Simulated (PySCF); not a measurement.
beta-butyrolactone, C4H6O2.
SMILES: `C[C@H]1CC(=O)O1`

Linear response at CAM-B3LYP/def2-SVPD (PySCF, frozen core in the response, non-relativistic). Geometry: PBE0-D3(BJ)/def2-SVP; no solvent, vibrations or thermal averaging.

Static isotropic polarisability: 52.62 au (7.80 Å³), principal values 44.0, 49.3, 64.5 au.

What is the polarisability at 1064 nm and at the sodium D line?

52.96 au at 1064 nm (+0.6 %), 53.75 au at 589.3 nm (+2.2 %). The rise at 589.3 nm is 3.34 times that at 1064 nm; a pure ω² law gives 3.26. The lowest singlet lies at 207 nm, shorter than both wavelengths.

What is the isotropic C6 coefficient between two such molecules, C6 = (3/π)∫α(iω)² dω?

1286 au (Eh·bohr⁶) by a ten-point quadrature over imaginary frequencies, which is 768 eV·Å⁶ or 74.1 J·nm⁶/mol.

Which effective excitation energy ω̄ makes London's formula C6 = (3/4)α²ω̄ exact here?

ω̄ = 4·C6/(3α²) = 0.619 Eh = 16.9 eV. A one-pole form α(ω) = α/(1 − ω²/ω̄²) fitted to the 1064 nm value gives 14.6 eV.

What does −C6/R⁶ come to at R = 12 Å between centres?

-25 J/mol. This is the leading, orientation-averaged term; C8 and higher terms are left out.

The lowest 6 singlets have (eV, f): 5.98, 0.000; 7.92, 0.035; 8.09, 0.115; 8.44, 0.013; 8.66, 0.002; 8.74, 0.007. What share of the static polarisability do they carry in the sum over states α = Σ f/ω²?

1.94 au, 3.7 % of α; the largest term, 1.30 au, is that of the state at 8.09 eV. Their oscillator strengths add up to 0.17. Higher states carry the rest.

What molar refraction at the D line follows from R = (4π/3)·N_A·α′, with α′ the polarisability volume?

α′ = 7.96 Å³ gives R = 20.09 cm³/mol, for isolated, non-vibrating species.

What n − 1 at the D line would an ideal gas of it have at 273.15 K and 1 atm (2.6868 × 10¹⁹ cm⁻³), by n − 1 = 2π·N·α′?

13.45 × 10⁻⁴, a formal value whether or not that pressure can be reached.

What three-body coefficient follows from the one-pole estimate C9 = (3/4)·α·C6?

50700 au. This is an estimate from the two numbers above, not a computed integral.

How anisotropic is the static polarisability, by Δα² = ½[(α1 − α2)² + (α2 − α3)² + (α3 − α1)²]?

Δα = 18.5 au, or 0.35 of the isotropic value.

Rough CPU time on one thread of a shared machine: about 50 s. This is the whole response run at CAM-B3LYP/def2-SVPD, SCF included.

Run time: the TDDFT CAM-B3LYP/def2-SVPD run behind this (12 atoms in its input) took 48 s on one thread (processor not recorded).
